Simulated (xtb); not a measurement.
CH$_{3}$S, charge +1, triplet, geometry from GFN2-xTB of the parent state (a state made from the parent by changing its charge; the spin is typed, not shown lowest); GFN0-xTB (xtb).

xtb was given this input:
```
$ xtb mol.xyz --gfn 0 --chrg 1 --uhf 2 --json

# file mol.xyz
5

C      0.01437225     1.10467196     0.00732222
S     -0.00894335    -0.68739846    -0.00455636
H      1.04719307     1.44329523     0.02596812
H     -0.50936900     1.45780609     0.89203890
H     -0.48096403     1.46924225    -0.88903858
```

The log (banner, timings and long lists left out):

```
   ID    Z sym.   atoms
    1    6 C      1
    2   16 S      2
    3    1 H      3-5

           -------------------------------------------------
          |                Calculation Setup                |
           -------------------------------------------------

           -------------------------------------------------
          |                 G F N 0 - x T B                 |
           -------------------------------------------------

          ...................................................
          :                      SETUP                      :
          :.................................................:
          :  # basis functions                  20          :
          :  # atomic orbitals                  19          :
          :  # shells                           11          :
          :  # electrons                        12          :
          :  electronic temp.          300.0000000     K    :
          :  accuracy                    1.0000000          :
          :  -> integral cutoff          0.2500000E+02      :
          :  -> integral neglect         0.1000000E-07      :
          ...................................................

         :::::::::::::::::::::::::::::::::::::::::::::::::::::
         ::                     SUMMARY                     ::
         :::::::::::::::::::::::::::::::::::::::::::::::::::::
         :: total energy              -5.147704224688 Eh    ::
         :: gradient norm              0.032232352593 Eh/a0 ::
         :: HOMO-LUMO gap              5.219798634686 eV    ::
         ::.................................................::
         :: H0 energy                 -6.637132931799 Eh    ::
         :: repulsion energy           0.066300113870 Eh    ::
         :: electrostat energy         1.423569492239 Eh    ::
         :: -> Gsolv                   0.000000000000 Eh    ::
         ::    -> Gsasa                0.000000000000 Eh    ::
         ::    -> Gshift               0.000000000000 Eh    ::
         :: dispersion energy         -0.000440898998 Eh    ::
         :: short-range corr.          0.000000000000 Eh    ::
         :: add. restraining           0.000000000000 Eh    ::
         :: total charge               1.000000000000 e     ::
         :::::::::::::::::::::::::::::::::::::::::::::::::::::

           -------------------------------------------------
          |                Property Printout                |
           -------------------------------------------------

    * Orbital Energies and Occupations

         #    Occupation            Energy/Eh            Energy/eV
      -------------------------------------------------------------
         1        2.0000           -0.7395153             -20.1232
         2        2.0000           -0.6215102             -16.9122
         3        2.0000           -0.5354751             -14.5710
         4        2.0000           -0.5354751             -14.5710
         5        2.0000           -0.4867278             -13.2445
         6        1.0000           -0.3998631             -10.8808
         7        1.0000           -0.3998631             -10.8808 (HOMO)
         8                         -0.2080390              -5.6610 (LUMO)
         9                         -0.1230280              -3.3478
        10                         -0.0978338              -2.6622
        11                         -0.0978338              -2.6622
        12                         -0.0407199              -1.1080
        13                         -0.0407199              -1.1080
        14                         -0.0090690              -0.2468
        15                         -0.0090690              -0.2468
        16                          0.2870853               7.8120
        17                          0.2926374               7.9631
        18                          0.2926374               7.9631
        19                          0.3842547              10.4561
      -------------------------------------------------------------
                  HL-Gap            0.1918241 Eh            5.2198 eV
             Fermi-level            0.0000000 Eh            0.0000 eV

     #   Z          covCN         q      C6AA      α(0)
     1   6 C        3.746    -0.369    31.837     8.145
     2  16 S        0.972     0.366   125.090    18.920
     3   1 H        0.925     0.334     0.615     1.227
     4   1 H        0.925     0.334     0.615     1.227
     5   1 H        0.925     0.334     0.615     1.227

 Mol. C6AA /au·bohr⁶  :        366.135017
 Mol. C8AA /au·bohr⁸  :      13583.083319
 Mol. α(0) /au        :         30.744493

Wiberg/Mayer (AO) data.
largest (>0.10) Wiberg bond orders for each atom

 ---------------------------------------------------------------------------
     #   Z sym  total        # sym  WBO       # sym  WBO       # sym  WBO
 ---------------------------------------------------------------------------
     1   6 C    3.965 --     2 S    1.134     5 H    0.943     4 H    0.943
                             3 H    0.943
     2  16 S    1.260 --     1 C    1.134
     3   1 H    0.984 --     1 C    0.943
     4   1 H    0.984 --     1 C    0.943
     5   1 H    0.984 --     1 C    0.943
 ---------------------------------------------------------------------------

Topologies differ in total number of bonds
Writing topology from bond orders to xtbtopo.mol

 dipole moment from electron density (au)
     X       Y       Z
  -0.0039  -0.3022  -0.0020  total (Debye):    0.768

           -------------------------------------------------
          | TOTAL ENERGY               -5.147704224688 Eh   |
          | GRADIENT NORM               0.032232352593 Eh/α |
          | HOMO-LUMO GAP               5.219798634686 eV   |
           -------------------------------------------------

normal termination of xtb
```
